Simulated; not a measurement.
System: cubic perovskite KNbO3 (cubic high-temperature phase). Method: r²SCAN0 (plane waves, PAW).

Settings: plane-wave cutoff 520 eV, 6×6×6 k mesh, Fermi–Dirac smearing 0.01 eV, no spin polarisation, scalar-relativistic PAW data made under PBE.

The cell has the measured lattice: a = 4.020 Å, b = 4.020 Å, c = 4.020 Å, α = 90.00°, β = 90.00°, γ = 90.00°.

### Question
Predict the band gap and smallest direct gap on the k points sampled.

### Answer

band gap: 3.82 eV (on the SCF k mesh)
smallest direct gap on the k points sampled: 4.52 eV

Note: held by symmetry at 0 K, a high-temperature phase can be a saddle point; cell and atoms aren't relaxed at this level (pressure -8.0 GPa).

Spin–orbit coupling is not included.

Static lattice: no zero-point or thermal effects.

The result took around 120 core-seconds (rough).
